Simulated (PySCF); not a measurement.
PySCF input:

```python
from pyscf import gto, scf, mp, cc as ccmod

mol = gto.M(
    atom='''
    Si   -0.00208985    0.00098185    0.08026338
    H     0.00076796    1.40657062   -0.39205880
    H     1.23601882   -0.70198617   -0.33410250
    H    -1.20752894   -0.71833034   -0.39752608
    ''',
    basis='cc-pvdz',
    charge=0,
    spin=1,
    verbose=4,
)

mf = scf.UHF(mol)
mf.conv_tol = 1e-10
mf.max_cycle = 100
mf.kernel()
mo, _, stable, _ = mf.stability(return_status=True)
if not stable:
    mf.kernel(mf.make_rdm1(mo, mf.mo_occ))
mp2 = mp.MP2(mf, frozen=5).run()
cc = ccmod.CCSD(mf, frozen=5)
cc.max_cycle = 100
cc.kernel()
et = cc.ccsd_t()
print(f'E(CCSD(T)) = {cc.e_tot + et:.9f}')
```

Task: What final total energy does it print?

Result: -290.74822 Eh (CCSD(T)/cc-pVDZ).
